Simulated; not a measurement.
Input (CCSD(T)/aug-cc-pVDZ):

Input:
```yaml
crystal:
  periodic: [false, false, false]
  atoms:
    - {symbol: C, position_ang: [1.32387517, -0.33985083, 0.00171701]}
    - {symbol: C, position_ang: [0.13350059, 0.54571857, -0.00149199]}
    - {symbol: N, position_ang: [-1.30429584, -0.04547649, -0.00059978]}
    - {symbol: H, position_ang: [1.36721107, -0.97230732, 0.90415822]}
    - {symbol: H, position_ang: [1.36821965, -0.97747849, -0.89702872]}
    - {symbol: H, position_ang: [0.12900011, 1.20414918, -0.88342468]}
    - {symbol: H, position_ang: [0.12801455, 1.20920228, 0.87663992]}
    - {symbol: H, position_ang: [-1.30375831, -0.68794311, 0.79374403]}
    - {symbol: H, position_ang: [-1.30287079, -0.69249357, -0.79124042]}
basis:
  gaussian:
    orbitals: aug-cc-pVDZ
total_charge: -1
magnetization: {spin_polarized: false}
correlation: {method: ccsd_t, electrons: outside_noble_gas}
output: {forces: true}
```

End of the output:

```
cycle  16  -14.95615686 eV  change   -2.9e-6 eV  update   3.1e-6
cycle  17  -14.95615559 eV  change    1.3e-6 eV  update   1.6e-6
perturbative correction -0.57085997 eV, -0.0209787168 hartree
the calculation of the forces begins
Total energy: -3650.70172636 eV, -134.1608139094 hartree
Atom 0 at     1.323875    -0.339851     0.001717 Å, force     0.222606    -0.159749     0.000583 eV/Å
Atom 1 at     0.133501     0.545719    -0.001492 Å, force    -0.562354     0.275502    -0.001106 eV/Å
Atom 2 at    -1.304296    -0.045476    -0.000600 Å, force     0.112634     0.348353    -0.000937 eV/Å
Atom 3 at     1.367211    -0.972307     0.904158 Å, force     0.121496    -0.229817     0.428488 eV/Å
Atom 4 at     1.368220    -0.977478    -0.897029 Å, force     0.121975    -0.232274    -0.427025 eV/Å
Atom 5 at     0.129000     1.204149    -0.883425 Å, force     0.017660     0.247300    -0.341637 eV/Å
Atom 6 at     0.128015     1.209202     0.876640 Å, force     0.017278     0.249258     0.340231 eV/Å
Atom 7 at    -1.303758    -0.687943     0.793744 Å, force    -0.025815    -0.248429     0.299451 eV/Å
Atom 8 at    -1.302871    -0.692494    -0.791240 Å, force    -0.025480    -0.250145    -0.298048 eV/Å
Dipole moment:    -0.664058    -0.007046    -0.000352 e Å
```

It need not be the lowest isomer of its formula. Whether it binds its extra electron was not tested at this geometry.
